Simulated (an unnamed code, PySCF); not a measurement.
For zinc-blende AlN (metastable phase), PBE in the unnamed code (PAW) gives:

- lattice constant a = 4.403 Å
- bulk modulus B0 = 193 GPa

Problem. What does MP2 (PySCF, GTH pseudopotentials with an all-electron correction, Gaussian basis) give for the same quantities?

Solution. 
- lattice constant a: 4.388 ± 0.02 Å (0.3 % lower, which is within the uncertainty, so the two levels agree here)
- bulk modulus: 205 ± 6 GPa (goes up by 6.2 %)

Changes are worked out from the printed values.

Unless a cell is named, each level is at its own relaxed cell (PBE 10.67, MP2 10.56 Å³/atom).

The unnamed code's density-functional and Hartree–Fock values are scalar-relativistic unless marked +SOC, with PAW data made under PBE.

The unnamed code is a first-principles code.
